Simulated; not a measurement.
# Sb (model structure, within 0.1 Å of Pm-3m, No. 221, 3 atoms in the cell)

Calculation: PBEsol (PAW).

Settings: plane-wave cutoff 500 eV, 12×12×8 k mesh (along the axes of the cell as run), Fermi–Dirac smearing 0.05 eV, scalar-relativistic PAW data made under PBE.

Cell (relaxed at this level):

Space group Pm-3m (No. 221); a = b = c = 3.061 Å, α = β = γ = 90.00°

| atom | site | symmetry | x | y | z |
|---|---|---|---|---|---|
| Sb | 1b | m-3m | 0.5000 | 0.5000 | 0.5000 |
(The calculation used a cell of 3 atoms; values per cell refer to that cell.)

- band gap = zero (no gap)

Spin–orbit coupling is not included.

Static lattice: no zero-point or thermal effects.

A model structure was made by putting elements into a prototype or built by hand; it is no filed structure, need not be a known phase, and can be a saddle point held by its symmetry.

The program is an electronic-structure code.
